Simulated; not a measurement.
# BClH3N: molecular dynamics

Purpose: to follow the molecule's vibrations and see whether its bonds hold. The start is relaxed first. Runs: 150 steps of 1 fs at constant energy, with velocities drawn for 300 K; 150 steps of 0.5 fs under a Nosé-Hoover thermostat at 3000 K. SMILES of the start: NBCl.

Method: RKS PBE-D4/def2-mTZVP.

### Step 1. The starting structure

Bond lengths: B1–H2 1.190 Å, B1–N3 1.550 Å, N3–H4 1.060 Å, N3–H5 1.060 Å, B1–Cl6 1.860 Å. Angles: H2–B1–N3 120.0°, H2–B1–Cl6 120.0°, N3–B1–Cl6 120.0°, B1–N3–H4 120.0°, B1–N3–H5 120.0°, H4–N3–H5 120.0°.

As a file:

```xyz
6

B     0.0000    0.0000    0.0000
H     0.0000    0.0000    1.1900
N     1.3423    0.0000   -0.7750
H     1.8089   -0.9179   -1.0268
H     1.7937    0.9179   -1.0532
Cl   -1.6108    0.0000   -0.9300
```

### Step 2. Relaxing the start

input.yaml reads:

```yaml
crystal:
  periodic: [false, false, false]
  atoms:
    - { symbol: B, position_ang: [0.0, 0.0, 0.0] }
    - { symbol: H, position_ang: [0.0, 0.0, 1.19] }
    - { symbol: "N", position_ang: [1.3423, 0.0, -0.775] }
    - { symbol: H, position_ang: [1.8089, -0.9179, -1.0268] }
    - { symbol: H, position_ang: [1.7937, 0.9179, -1.0532] }
    - { symbol: Cl, position_ang: [-1.6108, 0.0, -0.93] }
basis:
  gaussian: { orbitals: def2-mTZVP }
hamiltonian:
  xc: pbe
  dispersion: d4
relax:
  f_tol: 0.02
  max_steps: 40
output:
  orbitals: {}
```

Run with:

```console
dft run input.yaml --threads 1 --pin off --max-ram 2048MiB --backend cpu --events-out ev --progress --plain --runs-dir out
```

The program printed (excerpt; [...] marks lines left out):

```text
Warning: RAYON_NUM_THREADS=1 ignored (pool sized by the plan → 1); use --threads N
[...]
Functional definition: PBE
[...]
673 factors; their error is unknown
[...]
mean field -14731.25862944 eV, -541.3637694263 hartree, gradient 4.5e-5 eV, S^2 0.000000; 0 other end points of the search recorded, 0 dependent functions left out
[...]
reference -14731.25866621 eV, -541.3637707773 hartree; 16, 16 occupied and 53, 53 virtual orbitals, 673 factors
relax step   1: F+E_penalty+E_count = -14731.33931313 eV  Δ(F+E_penalty+E_count) = +0.000e0 eV  max|allowed force component| = 2.360e0 eV/Å  Δτ_max = 0.0000 Å  (26 SCF iters, accepted)
[...]
relax step   3: F+E_penalty+E_count = -14731.90227737 eV  Δ(F+E_penalty+E_count) = -2.042e-1 eV  max|allowed force component| = 1.328e0 eV/Å  Δτ_max = 0.1955 Å  (34 SCF iters, accepted)
[...]
relax step   5: F+E_penalty+E_count = -14732.50404482 eV  Δ(F+E_penalty+E_count) = -3.182e-1 eV  max|allowed force component| = 9.313e-1 eV/Å  Δτ_max = 0.2000 Å  (34 SCF iters, accepted)
[...]
relax step   7: F+E_penalty+E_count = -14732.93322840 eV  Δ(F+E_penalty+E_count) = -1.877e-1 eV  max|allowed force component| = 4.224e-1 eV/Å  Δτ_max = 0.1990 Å  (27 SCF iters, accepted)
[...]
relax step   9: F+E_penalty+E_count = -14732.96983959 eV  Δ(F+E_penalty+E_count) = -1.930e-3 eV  max|allowed force component| = 3.796e-2 eV/Å  Δτ_max = 0.0219 Å  (30 SCF iters, accepted)
[...]
relax step  10: F+E_penalty+E_count = -14732.96993117 eV  Δ(F+E_penalty+E_count) = -9.158e-5 eV  max|allowed force component| = 8.879e-3 eV/Å  Δτ_max = 0.0034 Å  (30 SCF iters, accepted)
673 factors; their error is unknown
[...]
mean field -14732.88655525 eV, -541.4235945963 hartree, gradient 9.4e-6 eV, S^2 0.000000; 1 other end points of the search recorded, 0 dependent functions left out
[...]
reference -14732.88659024 eV, -541.4235958820 hartree; 16, 16 occupied and 53, 53 virtual orbitals, 673 factors
Total energy: -14732.96996616 eV, -541.4266598905 hartree
Atom 0 at     0.050040    -0.065432    -0.053864 Å, force    -0.008011     0.002317    -0.000509 eV/Å
Atom 1 at    -0.023829    -0.568898     1.027806 Å, force    -0.000462    -0.000700     0.002187 eV/Å
Atom 2 at     1.255501    -0.010020    -0.747327 Å, force     0.008879    -0.001897    -0.001338 eV/Å
Atom 3 at     2.117765    -0.391698    -0.367683 Å, force     0.003182    -0.000269    -0.001486 eV/Å
Atom 4 at     1.359029     0.409172    -1.668994 Å, force    -0.001117     0.000377     0.000895 eV/Å
Atom 5 at    -1.424406     0.626877    -0.784937 Å, force    -0.002471     0.000173     0.000251 eV/Å
Dipole moment:     0.578244    -0.080094    -0.111242 e Å
```

Run time: 18 s. Hardware: 1 thread of Arm Neoverse V1, shared host; peak memory 0.12 GiB.

The steps of the relaxation:

```csv
step,energy from step 1 (eV),largest force component (eV/Å)
1,0.0000,2.3604
2,-0.3588,1.0522
3,-0.5630,1.3280
4,-0.8465,0.8748
5,-1.1647,0.9313
6,-1.4062,1.3692
7,-1.5939,0.4224
8,-1.6286,0.1001
9,-1.6305,0.0380
10,-1.6306,0.0089
```

Step 1 is the start.

After: Bond lengths: B1–H2 1.195 Å, B1–N3 1.392 Å, N3–H4 1.017 Å, N3–H5 1.018 Å, B1–Cl6 1.785 Å. Angles: H2–B1–N3 121.4°, H2–B1–Cl6 118.9°, N3–B1–Cl6 119.7°, B1–N3–H4 122.3°, B1–N3–H5 123.8°, H4–N3–H5 114.0°.

### Step 3. Run 1

150 steps of 1 fs at constant energy, with velocities drawn for 300 K, from the relaxed start. H is given a mass of 2.014 u.

input.yaml reads:

```yaml
crystal:
  periodic: [false, false, false]
  atoms:
    - { symbol: B, position_ang: [0.05004, -0.065432, -0.053864] }
    - { symbol: H, position_ang: [-0.023829, -0.568898, 1.027806] }
    - { symbol: "N", position_ang: [1.255501, -0.01002, -0.747327] }
    - { symbol: H, position_ang: [2.117765, -0.391698, -0.367683] }
    - { symbol: H, position_ang: [1.359029, 0.409172, -1.668994] }
    - { symbol: Cl, position_ang: [-1.424406, 0.626877, -0.784937] }
basis:
  gaussian: { orbitals: def2-mTZVP }
hamiltonian:
  xc: pbe
  dispersion: d4
md:
  timestep: 1.0
  n_steps: 150
  ensemble: nve
  temperature: 300.0
  initial_velocities: maxwell_boltzmann
  seed: 654897
  masses: [{ species: H, mass: 2.014 }]
```

Run with:

```console
dft run input.yaml --threads 1 --pin off --max-ram 2048MiB --backend cpu --events-out ev --progress --plain --runs-dir out
```

The program printed (excerpt; [...] marks lines left out):

```text
Warning: RAYON_NUM_THREADS=1 ignored (pool sized by the plan → 1); use --threads N
[...]
[... 1 set-up line as earlier in the session ...]
[...]
673 factors; their error is unknown
[...]
mean field -14732.88655967 eV, -541.4235947587 hartree, gradient 3.2e-5 eV, S^2 0.000000; 0 other end points of the search recorded, 0 dependent functions left out
[...]
reference -14732.88659470 eV, -541.4235960459 hartree; 16, 16 occupied and 53, 53 virtual orbitals, 673 factors
md step     0: t =     0.00 fs  T =   300.0 K  F+E_penalty+E_count = -14732.96993559 eV  E_kin = 0.155112 eV  conserved = -14732.81482359 eV  (26 SCF iters)
[...]
md step    19: t =    19.00 fs  T =   106.4 K  F+E_penalty+E_count = -14732.86955218 eV  E_kin = 0.055004 eV  conserved = -14732.81454801 eV  (31 SCF iters, 3 dispersion substeps)
[...]
md step    38: t =    38.00 fs  T =   110.0 K  F+E_penalty+E_count = -14732.87128599 eV  E_kin = 0.056851 eV  conserved = -14732.81443530 eV  (31 SCF iters, 3 dispersion substeps)
[...]
md step    57: t =    57.00 fs  T =   230.0 K  F+E_penalty+E_count = -14732.93331627 eV  E_kin = 0.118898 eV  conserved = -14732.81441813 eV  (30 SCF iters, 3 dispersion substeps)
[...]
md step    74: t =    74.00 fs  T =   129.1 K  F+E_penalty+E_count = -14732.88114993 eV  E_kin = 0.066774 eV  conserved = -14732.81437628 eV  (31 SCF iters, 3 dispersion substeps)
md step    75: t =    75.00 fs  T =   119.4 K  F+E_penalty+E_count = -14732.87604759 eV  E_kin = 0.061738 eV  conserved = -14732.81430983 eV  (31 SCF iters, 3 dispersion substeps)
```

### Step 4. The log goes on: dynamics from the start

Output, continued (excerpt; [...] marks lines left out):

```text
md step    76: t =    76.00 fs  T =   112.4 K  F+E_penalty+E_count = -14732.87248700 eV  E_kin = 0.058125 eV  conserved = -14732.81436242 eV  (31 SCF iters, 3 dispersion substeps)
[...]
md step    94: t =    94.00 fs  T =   142.5 K  F+E_penalty+E_count = -14732.88801255 eV  E_kin = 0.073664 eV  conserved = -14732.81434838 eV  (31 SCF iters, 3 dispersion substeps)
[...]
md step   112: t =   112.00 fs  T =   236.2 K  F+E_penalty+E_count = -14732.93668801 eV  E_kin = 0.122107 eV  conserved = -14732.81458112 eV  (30 SCF iters, 3 dispersion substeps)
[...]
md step   130: t =   130.00 fs  T =    73.9 K  F+E_penalty+E_count = -14732.85264144 eV  E_kin = 0.038190 eV  conserved = -14732.81445152 eV  (31 SCF iters, 3 dispersion substeps)
[...]
md step   149: t =   149.00 fs  T =   147.5 K  F+E_penalty+E_count = -14732.89076786 eV  E_kin = 0.076278 eV  conserved = -14732.81448940 eV  (31 SCF iters, 3 dispersion substeps)
[...]
md step   150: t =   150.00 fs  T =   150.1 K  F+E_penalty+E_count = -14732.89218431 eV  E_kin = 0.077608 eV  conserved = -14732.81457665 eV  (27 SCF iters, 3 dispersion substeps)
Total energy: -14732.89221924 eV, -541.4238027442 hartree
Atom 0 at     0.046553    -0.052075    -0.118666 Å, force     0.518491     0.070553    -0.150836 eV/Å
Atom 1 at     0.038649    -0.555311     0.958188 Å, force    -0.219590    -0.067761     0.226109 eV/Å
Atom 2 at     1.297557    -0.024361    -0.754744 Å, force    -0.438419    -0.075801     0.442114 eV/Å
Atom 3 at     2.057089    -0.384832    -0.184452 Å, force     0.284285    -0.032368    -0.269217 eV/Å
Atom 4 at     1.577822     0.343450    -1.658811 Å, force    -0.158072     0.088327    -0.040771 eV/Å
Atom 5 at    -1.452492     0.631042    -0.769279 Å, force     0.013305     0.017050    -0.207399 eV/Å
Dipole moment:     0.567997    -0.064778    -0.094770 e Å
```

Run time: 3.6 min. Hardware: 1 thread of Arm Neoverse V1, shared host; peak memory 0.1 GiB.

### Step 5. What the atoms did

One step in 6; energies are changes from step 0:

```csv
time (fs),T (K),potential energy change (meV/atom),total energy change (meV/atom)
0.0,300,0.0,0.00
6.0,209,7.9,0.06
12.0,132,14.6,0.07
18.0,108,16.6,0.06
24.0,88,18.4,0.08
30.0,79,19.2,0.10
36.0,93,17.9,0.10
42.0,138,14.1,0.10
48.0,198,8.9,0.08
54.0,231,6.0,0.07
60.0,220,6.9,0.04
66.0,167,11.5,0.06
72.0,148,13.2,0.04
78.0,99,17.4,0.04
84.0,62,20.5,0.07
90.0,100,17.3,0.08
96.0,162,12.0,0.07
102.0,196,9.1,0.09
108.0,230,6.1,0.09
114.0,214,7.5,0.10
120.0,175,10.8,0.07
126.0,101,17.3,0.08
132.0,68,20.0,0.07
138.0,86,18.5,0.04
144.0,128,14.9,0.03
150.0,150,13.0,0.04
```

time (fs), T (K) and a bar:
```
      0.0        300 ##############################
      7.0        190 ################
     13.0        129 ########
     20.0        101 ####
     26.0         94 ###
     33.0         91 ###
     39.0        119 ######
     46.0        189 ###############
     52.0        233 #####################
     59.0        230 #####################
     65.0        173 #############
     72.0        148 ##########
     78.0         99 ####
     85.0         71 
     91.0        115 ######
     98.0        181 ##############
    104.0        219 ###################
    111.0        242 ######################
    117.0        203 #################
    124.0        132 ########
    130.0         74 
    137.0         85 ##
    143.0        114 ######
    150.0        150 ##########
```

Maxima of the velocity power spectrum (cm⁻¹, relative height; resolution about 440 cm⁻¹): 330 (100).

(Part 1 of 2 ends here.)
